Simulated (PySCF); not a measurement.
# triplet H3NO at 6 levels

We compute a comparison of 6 runs (UHF/3-21G, UB3LYP/6-31G*, U-wB97X/def2-TZVPP, UB3LYP/def2-TZVPP, UBLYP/def2-TZVPP, USCS-MP2/def2-TZVPP) of triplet H3NO. 

The results are computed with PySCF 2.14.0.

2 further runs of the same task are left out: 2 set aside as unsound or not needed.

## Step 1: The molecule

H3NO: 5 atoms, total charge 0, spin state triplet. SMILES of the parent species: `NO`. The coordinates come from a GFN2-xTB relaxation. This is one conformer, not always the lowest. That shape belongs to the parent species and isn't relaxed for this state.

Bond lengths: N1–O2 1.432 Å, N1–H3 1.020 Å, N1–H4 1.020 Å, O2–H5 0.966 Å. Angles: N1–O2–H5 105.0°, O2–N1–H3 105.6°, O2–N1–H4 105.6°, H3–N1–H4 107.4°.

## Step 2: A single-point energy at UHF/3-21G (run 1)

File start.xyz:

```xyz
5
H3NO
N     -0.178910    -0.366440    -0.312920
O      0.371730     0.674250     0.501760
H     -0.161770    -1.206140     0.265260
H     -1.156690    -0.114310    -0.454620
H      1.125640     1.012630     0.000530
```

File job.py:

```python
from pyscf import gto

mol = gto.M(
    atom='start.xyz',
    spin=2,
    verbose=4,
    max_memory=1860,
    basis='3-21g',
)

hf = mol.UHF()
hf.conv_tol = 1e-10
hf.kernel()
if not hf.converged:
    hf = hf.newton().run(hf.mo_coeff, hf.mo_occ)

energy = hf.e_tot
print(f'total energy: {energy:.8f} hartree')
```

Launch:

```sh
OMP_NUM_THREADS=1 python job.py
```

Log:

```text
PySCF version 2.14.0

[... 40 lines left out ...]
WARN: HOMO 0.145378010859384 >= LUMO -0.266358322215975
[... 66 lines left out ...]
converged SCF energy = -130.012644192159  <S^2> = 2.0165099  2S+1 = 3.0109865
total energy: -130.01264419 hartree
```

Run time: 0.7 s. Hardware: 1 thread of Arm Neoverse V2, shared host; peak memory 0.12 GiB.

## Step 3: A single-point energy at UB3LYP/6-31G(d) (spherical functions) (run 2)

File input.py:

```python
from pyscf import gto, dft

molecule = gto.M(
    atom='''
N     -0.338091    -0.692471    -0.591333
O      0.702468     1.274148     0.948189
H     -0.305701    -2.279274     0.501269
H     -2.185827    -0.216015    -0.859107
H      2.127151     1.913593     0.001002
''',
    verbose=3,
    max_memory=1860,
    unit='bohr',
    spin=2,
    basis='6-31g*',
)

mf = dft.UKS(molecule, xc='b3lyp')
mf.conv_tol = 1e-10
mf.grids.level = 5
mf.kernel()
if not mf.converged:
    mf = mf.newton().run(mf.mo_coeff, mf.mo_occ)

e_tot = mf.e_tot
print(f'total energy: {e_tot:.8f} hartree')
```

Launch:

```sh
OMP_NUM_THREADS=1 python input.py
```

Log:

```text
WARN: HOMO 0.00523105083843189 >= LUMO -0.296859780310095

WARN: HOMO 0.0371525013210174 >= LUMO -0.0560189435534495

WARN: HOMO 0.00270982653297613 >= LUMO -0.170210454083928

WARN: HOMO -0.0241940677204906 >= LUMO -0.205602406976876

WARN: HOMO -0.00446249226274631 >= LUMO -0.163032613351001

WARN: HOMO -0.0122433173330001 >= LUMO -0.163631024631758

WARN: HOMO -0.012554559031956 >= LUMO -0.161682536601497

WARN: HOMO -0.0127688107009969 >= LUMO -0.161533053563807

WARN: HOMO -0.0128137035330882 >= LUMO -0.161528001546324

WARN: HOMO -0.0128883556731054 >= LUMO -0.161593950503114

WARN: HOMO -0.0129412754906806 >= LUMO -0.161683944935065

WARN: HOMO -0.0129833194700839 >= LUMO -0.161750696933816

WARN: HOMO -0.0129981564181727 >= LUMO -0.161791047612422

WARN: HOMO -0.0129991708998269 >= LUMO -0.161792260533485

WARN: HOMO -0.0130041699592369 >= LUMO -0.161801753948809

WARN: HOMO -0.0130025924741175 >= LUMO -0.161798361564355

WARN: HOMO -0.0130016273295279 >= LUMO -0.161796241254068

WARN: HOMO -0.0130012570479803 >= LUMO -0.161794986431568

WARN: HOMO -0.0130010541000725 >= LUMO -0.161794688593561

WARN: HOMO -0.0130009078784581 >= LUMO -0.161794501195771

converged SCF energy = -131.455887512101  <S^2> = 2.0045443  2S+1 = 3.003028
total energy: -131.45588751 hartree
```

Run time: 9.3 s. Hardware: 1 thread of Arm Neoverse V2, shared host; peak memory 0.23 GiB.

Runs 3 to 5 aren't shown in full; the table further down has their settings and results.

## Step 4: A single-point energy at USCS-MP2/def2-TZVPP (run 6)

File input.xyz:

```xyz
5

N     -0.178910    -0.366440    -0.312920
O      0.371730     0.674250     0.501760
H     -0.161770    -1.206140     0.265260
H     -1.156690    -0.114310    -0.454620
H      1.125640     1.012630     0.000530
```

File run.py:

```python
from pyscf import gto, mp

mol = gto.M(
    atom='input.xyz',
    spin=2,
    max_memory=1860,
    verbose=3,
    basis='def2-tzvpp',
)

mf = mol.UHF()
mf.conv_tol = 1e-10
mf.kernel()
if not mf.converged:
    mf = mf.newton().run(mf.mo_coeff, mf.mo_occ)

pt = mp.MP2(mf, frozen=2).run()
etot = mf.e_tot + 1.2 * pt.e_corr_os + pt.e_corr_ss / 3
print('Final energy', etot)
```

Launch:

```sh
OMP_NUM_THREADS=1 python run.py
```

Log:

```text
WARN: HOMO 0.0848421190371047 >= LUMO -0.277477957551852

WARN: HOMO -0.12227912701681 >= LUMO -0.132857758026212

converged SCF energy = -130.815455547724  <S^2> = 2.0211805  2S+1 = 3.0140873
E(UMP2) = -131.263649017952  E_corr = -0.448193470228275
E(SCS-UMP2) = -131.252154901235  E_corr = -0.436699353511136
Final energy -131.25215490123506
```

Run time: 5.7 s. Hardware: 1 thread of Arm Neoverse V2, shared host; peak memory 0.27 GiB.

## Step 5: Overview of the runs

```
run                                level  integration grid  frozen core orbitals  energy (Eh)  dipole moment (D) of the reference  HOMO energy (eV)   ⟨S²⟩  wall time
  1                            UHF/3-21G                 –                     –  -130.012644                                2.35             -4.14  2.017      0.7 s
  2  UB3LYP/6-31G* (spherical functions)                 5                     –  -131.455888                                1.76             -0.35  2.005      9.3 s
  3                   U-wB97X/def2-TZVPP                 5                     –  -131.497479                                2.65             -3.48  2.008       53 s
  4                    UB3LYP/def2-TZVPP                 5                     –  -131.550949                                1.22             -1.55  2.005       34 s
  5                     UBLYP/def2-TZVPP                 5                     –  -131.529605                                0.81             -0.85  2.003       29 s
  6                  USCS-MP2/def2-TZVPP                 –                     2  -131.252155                                2.24             -4.39  2.021      5.7 s
```

## Step 6: Outcome

| quantity | value |
| --- | --- |
| run 6: total energy | -131.25215 Eh |
| run 6: dipole moment (Hartree–Fock density) | 2.24 D |
| run 6: HOMO energy (Hartree–Fock orbitals) (highest over α and β) | -4.39 eV |
| run 6: LUMO energy (Hartree–Fock orbitals) (lowest over α and β) | 1.34 eV |
| run 6: correlation energy (2 core orbitals frozen) | -436.7 mEh |
| run 6: ⟨S²⟩ of the reference determinant | 2.021 |

Over runs 1, 2, 3, 4, 5 the dipole moment (its size) runs from 0.81 D (UBLYP/def2-TZVPP) to 2.65 D (U-wB97X/def2-TZVPP). Totals of different functionals can't be ranked against each other. All runs together took 2.2 min, the longest 53 s.
